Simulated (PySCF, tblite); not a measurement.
# C₂HNS: Lewis adducts, NMR shifts, part 2 of 3

tblite 0.8.0 and PySCF 2.14.0. Atoms count from 0.

## (9) Relaxing the molecule at PBE0-D3(BJ)/ma-def2-SVP

This step treats C2H2NS−, `N#CC[S-]`.

What the job is given:

```
{"job": {"xc": "PBE0", "basis": "ma-def2-SVP", "d3": "d3bj", "grid": 1, "kind": "geom"}, "charge": -1, "multiplicity": 1}
N      1.953388    -0.348633     0.071537
C      0.849003    -0.076460    -0.111509
C     -0.538216     0.189377    -0.301005
S     -1.446442    -1.230016     0.410964
H     -0.826286     1.113894     0.217234
H     -0.769550     0.281057    -1.370747
```

Output:

```text
step   0  E = -529.87669496  max force = 0.027943
step   1  E = -529.88006432  max force = 0.006854
step   2  E = -529.88034087  max force = 0.002040
step   3  E = -529.88034650  max force = 0.000135
optimisation converged
```

Wall time 6.7 s (1 thread of Arm Neoverse V1, shared host).

Relaxation path:

```
step  energy from step 0 (eV)  largest force component (eV/Å)
   0                   0.0000                          1.4369
   1                  -0.0917                          0.3524
   2                  -0.0992                          0.1049
   3                  -0.0994                          0.0069
```

Close pairs (by a distance rule), those that changed most:

```
 bond  before (Å)  after (Å)  change (Å)
C1–C2       1.425      1.459      +0.033
N0–C1       1.152      1.162      +0.010
C2–H4       1.098      1.106      +0.008
C2–H5       1.098      1.106      +0.008
C2–S3       1.829      1.828      -0.001
```

The final coordinates are the input of the step that follows.

| at the end point | value |
| --- | --- |
| point group (found at 0.08 Å tolerance) | Cs |
| rotational constants (GHz, main isotopes) | 26.454, 3.071, 2.800 |

## (10) Harmonic vibrations (C₂H₂NS−): PBE0-D3(BJ)/ma-def2-SVP

What the job is given:

```
{"job": {"xc": "PBE0", "basis": "ma-def2-SVP", "d3": "d3bj", "grid": 2, "kind": "hessian"}, "charge": -1, "multiplicity": 1}
N      2.014733    -0.280087     0.044386
C      0.873317    -0.107275    -0.091279
C     -0.554643     0.129067    -0.271484
S     -1.635060    -1.191422     0.385433
H     -0.768893     1.103011     0.206434
H     -0.708724     0.276425    -1.356557
```

Output:

```text
coarse grid: 6104 points
cycle   1  E = -529.7488148510  dE =  2.601e-01  |g| = 4.876e-01  |ddm| = 3.029e+00
cycle   2  E = -529.6307763676  dE =  1.180e-01  |g| = 8.828e-01  |ddm| = 2.350e+00
cycle   3  E = -529.8205408373  dE = -1.898e-01  |g| = 1.711e-01  |ddm| = 1.326e+00
cycle   4  E = -529.8280741374  dE = -7.533e-03  |g| = 3.834e-02  |ddm| = 2.833e-01
cycle   5  E = -529.8283990679  dE = -3.249e-04  |g| = 1.151e-02  |ddm| = 7.189e-02
cycle   6  E = -529.8284368684  dE = -3.780e-05  |g| = 2.276e-03  |ddm| = 2.078e-02
cycle   7  E = -529.8284381586  dE = -1.290e-06  |g| = 7.539e-04  |ddm| = 1.046e-02
final grid: 55904 points
cycle   8  E = -529.8803465040  dE = -5.817e-06  |g| = 5.932e-03  |ddm| = 3.525e-02
cycle   9  E = -529.8803395153  dE =  6.989e-06  |g| = 7.661e-03  |ddm| = 2.170e-02
cycle  10  E = -529.8803562000  dE = -1.668e-05  |g| = 3.490e-04  |ddm| = 1.406e-02
cycle  11  E = -529.8803562324  dE = -3.239e-08  |g| = 1.823e-04  |ddm| = 9.947e-04
cycle  12  E = -529.8803562394  dE = -7.013e-09  |g| = 5.430e-05  |ddm| = 2.039e-04
cycle  13  E = -529.8803562400  dE = -6.098e-10  |g| = 1.619e-05  |ddm| = 1.756e-04
cycle  14  E = -529.8803562401  dE = -8.140e-11  |g| = 2.090e-06  |ddm| = 4.822e-05
converged SCF energy = -529.8803562401

mode    cm-1
  1     189.7
  2     372.0
  3     497.9
  4     734.1
  5     828.5
  6     947.0
  7    1155.4
  8    1195.8
  9    1415.7
 10    2349.4
 11    3009.7
 12    3053.5
ZPE 94.197  H(298)-E 107.789  G(298)-E 22.746 kJ/mol  S 285.23 J/(mol K)
```

It took 40 s on 1 thread of Arm Neoverse V1, shared host; peak memory 1.2 GiB.

Zero-point energy 94.20 kJ/mol (xTB gave 90.57).

## (11) Single point (C2H2NS−): wB97X-D3(BJ)/ma-def2-TZVP

Geometry: PBE0-D3(BJ)/ma-def2-SVP.

What the job is given:

```
{"job": {"kind": "sp", "xc": "wB97X", "basis": "ma-def2-TZVP", "d3": "d3bj", "grid": 2}, "charge": -1, "multiplicity": 1}
N      2.014733    -0.280087     0.044386
C      0.873317    -0.107275    -0.091279
C     -0.554643     0.129067    -0.271484
S     -1.635060    -1.191422     0.385433
H     -0.768893     1.103011     0.206434
H     -0.708724     0.276425    -1.356557
```

Output:

```text
coarse grid: 6104 points
cycle   1  E = -530.3991659720  dE =  2.956e-01  |g| = 6.172e-01  |ddm| = 1.968e+00
cycle   2  E = -530.3761285523  dE =  2.304e-02  |g| = 8.194e-01  |ddm| = 1.956e+00
cycle   3  E = -530.5137690860  dE = -1.376e-01  |g| = 1.065e-01  |ddm| = 6.385e-01
cycle   4  E = -530.5163751233  dE = -2.606e-03  |g| = 4.557e-02  |ddm| = 1.867e-01
cycle   5  E = -530.5168207347  dE = -4.456e-04  |g| = 7.387e-03  |ddm| = 8.113e-02
cycle   6  E = -530.5168499195  dE = -2.918e-05  |g| = 3.122e-03  |ddm| = 3.370e-02
cycle   7  E = -530.5168539257  dE = -4.006e-06  |g| = 9.996e-04  |ddm| = 9.125e-03
final grid: 55904 points
cycle   8  E = -530.5116317787  dE = -2.067e-05  |g| = 2.567e-03  |ddm| = 5.627e-02
cycle   9  E = -530.5116324619  dE = -6.831e-07  |g| = 2.157e-03  |ddm| = 4.875e-03
cycle  10  E = -530.5116334515  dE = -9.896e-07  |g| = 3.870e-04  |ddm| = 2.771e-03
cycle  11  E = -530.5116334783  dE = -2.684e-08  |g| = 2.984e-04  |ddm| = 1.259e-03
cycle  12  E = -530.5116334996  dE = -2.131e-08  |g| = 3.619e-05  |ddm| = 8.672e-04
cycle  13  E = -530.5116335008  dE = -1.145e-09  |g| = 1.851e-05  |ddm| = 5.439e-04
converged SCF energy = -530.5116335008
```

Run time: 5.8 s. Hardware: 1 thread of Arm Neoverse V1, shared host; peak memory 0.59 GiB.

## (12) Single point (C₂H₂NS−): wB97X-D3(BJ)/ma-def2-TZVP in dichloromethane

Geometry: PBE0-D3(BJ)/ma-def2-SVP.

What the job is given:

```
{"job": {"kind": "sp", "xc": "wB97X", "basis": "ma-def2-TZVP", "d3": "d3bj", "grid": 2, "solvent": "dichloromethane"}, "charge": -1, "multiplicity": 1}
N      2.014733    -0.280087     0.044386
C      0.873317    -0.107275    -0.091279
C     -0.554643     0.129067    -0.271484
S     -1.635060    -1.191422     0.385433
H     -0.768893     1.103011     0.206434
H     -0.708724     0.276425    -1.356557
```

Output:

```text
final grid: 55904 points
cycle   1  E = -530.5976003810  dE = -2.523e-03  |g| = 2.869e-02  |ddm| = 4.242e-01
cycle   2  E = -530.5978328089  dE = -2.324e-04  |g| = 2.320e-02  |ddm| = 1.225e-01
cycle   3  E = -530.5979406424  dE = -1.078e-04  |g| = 7.544e-03  |ddm| = 3.910e-02
cycle   4  E = -530.5979580742  dE = -1.743e-05  |g| = 3.410e-03  |ddm| = 3.595e-02
cycle   5  E = -530.5979621813  dE = -4.107e-06  |g| = 5.145e-04  |ddm| = 2.026e-02
cycle   6  E = -530.5979623952  dE = -2.138e-07  |g| = 1.630e-04  |ddm| = 8.185e-03
cycle   7  E = -530.5979624172  dE = -2.199e-08  |g| = 7.663e-05  |ddm| = 3.064e-03
cycle   8  E = -530.5979624213  dE = -4.106e-09  |g| = 1.628e-05  |ddm| = 1.415e-03
converged SCF energy = -530.5979624213
```

Run time: 3.6 s. Hardware: 1 thread of Arm Neoverse V1, shared host; peak memory 0.6 GiB.

## (13) Single point (C2HNS): wB97X-D3(BJ)/ma-def2-TZVP in dichloromethane

Geometry: PBE0-D3(BJ)/ma-def2-SVP.

What the job is given:

```
{"job": {"kind": "sp", "xc": "wB97X", "basis": "ma-def2-TZVP", "d3": "d3bj", "grid": 2, "solvent": "dichloromethane"}, "charge": 0, "multiplicity": 1}
N      2.046251    -0.210602    -0.141396
C      0.897936    -0.060915    -0.064506
C     -0.512877     0.141293     0.032179
S     -1.595307    -1.059981     0.028565
H     -0.818421     1.196292     0.113087
```

Output:

```text
final grid: 50528 points
cycle   1  E = -529.8186279218  dE = -6.692e-04  |g| = 4.475e-02  |ddm| = 2.365e-01
cycle   2  E = -529.8183129295  dE =  3.150e-04  |g| = 6.073e-02  |ddm| = 9.327e-02
cycle   3  E = -529.8190660170  dE = -7.531e-04  |g| = 3.749e-03  |ddm| = 3.103e-02
cycle   4  E = -529.8190732298  dE = -7.213e-06  |g| = 7.571e-04  |ddm| = 2.575e-02
cycle   5  E = -529.8190735538  dE = -3.240e-07  |g| = 3.108e-04  |ddm| = 4.600e-03
cycle   6  E = -529.8190735883  dE = -3.449e-08  |g| = 9.367e-05  |ddm| = 8.754e-04
cycle   7  E = -529.8190735973  dE = -9.014e-09  |g| = 4.179e-05  |ddm| = 5.380e-04
converged SCF energy = -529.8190735973
```

Wall time 2.8 s (1 thread of Arm Neoverse V1, shared host); peak memory 0.57 GiB.

## (14) Relaxing the molecule with GFN2-xTB

This step treats C2HFNS−, `N#C[C@H](F)[S-]`.

What the job is given:

```
{"job": {"kind": "relax", "xc": "GFN2-xTB", "basis": "xTB"}, "charge": -1, "multiplicity": 1}
N      2.062500    -0.216700    -0.146700
C      0.887200    -0.052300    -0.087500
C     -0.495400     0.133700     0.035400
S     -1.597800    -1.045400     0.008000
H     -0.821600     1.192500     0.124400
F     -0.468700    -0.002400     1.379900
```

Output:

```text
step      E/eV     max force
  0    -429.08264    9.236
  1    -429.70644   21.736
  2    -430.83447    6.462
  3    -431.28431    3.061
  4    -431.52418    3.263
  5    -431.61586    2.025
  6    -431.76986    0.722
  7    -431.80476    0.970
  8    -431.83270    1.012
  9    -431.85179    0.675
 10    -431.88411    0.421
 11    -431.90769    0.431
 12    -431.92216    0.511
 13    -431.93965    0.565
 14    -431.95833    0.605
 15    -431.96936    0.405
 16    -431.97681    0.343
 17    -431.98035    0.412
 18    -431.98273    0.272
 19    -431.98573    0.101
 20    -431.98643    0.128
 21    -431.98724    0.106
 22    -431.98765    0.075
 23    -431.98804    0.062
 24    -431.98847    0.086
 25    -431.98902    0.097
 26    -431.98942    0.057
 27    -431.98960    0.034
 28    -431.98968    0.033
 29    -431.98972    0.023
 30    -431.98975    0.009
```

Relaxation path:

```csv
step,energy from step 0 (eV),largest force (eV/Å)
0,0.0000,9.2365
1,-0.6238,21.7364
2,-1.7518,6.4616
3,-2.2017,3.0610
4,-2.4415,3.2629
5,-2.5332,2.0251
6,-2.6872,0.7222
7,-2.7221,0.9700
8,-2.7501,1.0115
9,-2.7691,0.6750
10,-2.8015,0.4214
11,-2.8250,0.4312
12,-2.8395,0.5109
13,-2.8570,0.5650
14,-2.8757,0.6052
15,-2.8867,0.4052
16,-2.8942,0.3425
17,-2.8977,0.4117
18,-2.9001,0.2718
19,-2.9031,0.1006
20,-2.9038,0.1281
21,-2.9046,0.1059
22,-2.9050,0.0748
23,-2.9054,0.0624
24,-2.9058,0.0864
25,-2.9064,0.0972
26,-2.9068,0.0569
27,-2.9070,0.0340
28,-2.9070,0.0333
29,-2.9071,0.0229
30,-2.9071,0.0091
```

Distances of close pairs at the start and the end, largest changes first:

| bond | before (Å) | after (Å) | change (Å) |
| --- | --- | --- | --- |
| C2–S3 | 1.614 | 1.778 | +0.163 |
| C2–F5 | 1.352 | 1.426 | +0.074 |
| N0–C1 | 1.188 | 1.152 | -0.036 |
| C1–C2 | 1.400 | 1.435 | +0.034 |
| C2–H4 | 1.111 | 1.104 | -0.008 |

The next job starts from the end point, and lists it.

## (15) Harmonic vibrations with GFN2-xTB

What the job is given:

```
{"job": {"kind": "ir", "xc": "GFN2-xTB", "basis": "xTB"}, "charge": -1, "multiplicity": 1}
N      1.919633    -0.347675    -0.456069
C      0.875530    -0.083061    -0.047060
C     -0.472761     0.171739     0.371885
S     -1.398247    -1.142823    -0.386565
H     -0.818403     1.165065     0.036983
F     -0.539585     0.246099     1.794254
```

Output:

```text
mode    cm-1     km/mol
  1     153.5     13.82
  2     227.3     19.06
  3     309.4     17.62
  4     464.3     28.50
  5     541.0     23.87
  6     707.8    118.86
  7     751.5     69.73
  8     990.6     15.58
  9    1130.1     11.11
 10    1230.5     34.63
 11    2333.4    451.98
 12    2781.6     69.17
ZPE 69.508  H(298)-E 85.439  G(298)-E -6.512 kJ/mol  S 308.41 J/(mol K)
```

Which atoms move in the most intense modes:

```csv
cm⁻¹,km/mol,atoms
227,19.1,"N0 32 %, F5 26 %, C1 24 %, C2 11 %"
464,28.5,"C1 72 %, N0 12 %, S3 12 %"
541,23.9,"C1 48 %, F5 34 %, N0 12 %"
708,118.9,"C2 74 %, S3 15 %"
752,69.7,"C2 59 %, F5 19 %"
1230,34.6,"H4 86 %, C2 10 %"
2333,452.0,"C1 60 %, N0 39 %"
2782,69.2,H4 94 %
```

## (16) Optimising the geometry at PBE0-D3(BJ)/ma-def2-SVP

This step treats C2HFNS−, `N#C[C@H](F)[S-]`.

Settings changed since step 15:

```diff
@@ -1,2 +1,2 @@
-{"job": {"kind": "ir", "xc": "GFN2-xTB", "basis": "xTB"}, "charge": -1, "multiplicity": 1}
+{"job": {"xc": "PBE0", "basis": "ma-def2-SVP", "d3": "d3bj", "grid": 1, "kind": "geom"}, "charge": -1, "multiplicity": 1}
 N      1.919633    -0.347675    -0.456069
```

Output:

```text
step   0  E = -628.95828718  max force = 0.027702
step   1  E = -628.96268785  max force = 0.007713
step   2  E = -628.96286086  max force = 0.002277
step   3  E = -628.96292088  max force = 0.000949
step   4  E = -628.96292482  max force = 0.000635
step   5  E = -628.96292593  max force = 0.000164
optimisation converged
```

Run time: 15 s. Hardware: 1 thread of Arm Neoverse V1, shared host.

Relaxation path:

| step | energy from step 0 (eV) | largest force component (eV/Å) |
| --- | --- | --- |
| 0 | 0.0000 | 1.4245 |
| 1 | -0.1197 | 0.3966 |
| 2 | -0.1245 | 0.1171 |
| 3 | -0.1261 | 0.0488 |
| 4 | -0.1262 | 0.0327 |
| 5 | -0.1262 | 0.0084 |

Close pairs (by a distance rule), those that changed most:

```
 bond  before (Å)  after (Å)  change (Å)
C1–C2       1.435      1.473      +0.038
C2–S3       1.778      1.764      -0.013
N0–C1       1.152      1.161      +0.009
C2–F5       1.426      1.432      +0.006
C2–H4       1.104      1.106      +0.002
```

The end geometry stands in the next job.

| at the end point | value |
| --- | --- |
| point group (found at 0.08 Å tolerance) | C1 |
| rotational constants (GHz, main isotopes) | 6.209, 3.133, 2.180 |

## (17) Harmonic vibrations (C2HFNS−): PBE0-D3(BJ)/ma-def2-SVP

What the job is given:

```
{"job": {"xc": "PBE0", "basis": "ma-def2-SVP", "d3": "d3bj", "grid": 2, "kind": "hessian"}, "charge": -1, "multiplicity": 1}
N      2.000807    -0.257122    -0.409679
C      0.901042    -0.109481    -0.067261
C     -0.497571     0.118461     0.333310
S     -1.600529    -1.100357    -0.307694
H     -0.766988     1.139214     0.003557
F     -0.470541     0.218594     1.761268
```

Output:

```text
coarse grid: 6568 points
cycle   1  E = -628.7986628026  dE =  4.361e-01  |g| = 6.319e-01  |ddm| = 3.143e+00
cycle   2  E = -628.6028623597  dE =  1.958e-01  |g| = 1.156e+00  |ddm| = 2.463e+00
cycle   3  E = -628.8879498632  dE = -2.851e-01  |g| = 2.038e-01  |ddm| = 1.536e+00
cycle   4  E = -628.8971624024  dE = -9.213e-03  |g| = 5.781e-02  |ddm| = 2.581e-01
cycle   5  E = -628.8978109267  dE = -6.485e-04  |g| = 1.843e-02  |ddm| = 7.342e-02
cycle   6  E = -628.8979007066  dE = -8.978e-05  |g| = 2.585e-03  |ddm| = 3.056e-02
cycle   7  E = -628.8979022052  dE = -1.499e-06  |g| = 8.629e-04  |ddm| = 6.269e-03
final grid: 62136 points
cycle   8  E = -628.9629259487  dE = -1.209e-05  |g| = 6.517e-03  |ddm| = 4.094e-02
cycle   9  E = -628.9629160346  dE =  9.914e-06  |g| = 9.437e-03  |ddm| = 1.924e-02
cycle  10  E = -628.9629354224  dE = -1.939e-05  |g| = 4.340e-04  |ddm| = 1.237e-02
cycle  11  E = -628.9629354624  dE = -3.993e-08  |g| = 1.787e-04  |ddm| = 1.324e-03
cycle  12  E = -628.9629354679  dE = -5.504e-09  |g| = 9.290e-05  |ddm| = 3.015e-04
cycle  13  E = -628.9629354696  dE = -1.759e-09  |g| = 3.674e-05  |ddm| = 1.326e-04
cycle  14  E = -628.9629354700  dE = -3.135e-10  |g| = 7.876e-06  |ddm| = 7.336e-05
cycle  15  E = -628.9629354700  dE = -1.455e-11  |g| = 2.075e-06  |ddm| = 2.724e-05
converged SCF energy = -628.9629354700

mode    cm-1
  1     181.6
  2     260.7
  3     354.6
  4     500.7
  5     583.9
  6     800.2
  7     823.9
  8     973.5
  9    1214.1
 10    1287.0
 11    2353.5
 12    3028.2
ZPE 73.941  H(298)-E 89.185  G(298)-E -1.483 kJ/mol  S 304.10 J/(mol K)
```

Run time: 61 s. Hardware: 1 thread of Arm Neoverse V1, shared host; peak memory 1.4 GiB.

Zero-point energy 73.94 kJ/mol (xTB gave 69.51).

(Part 2 of 3 ends here.)
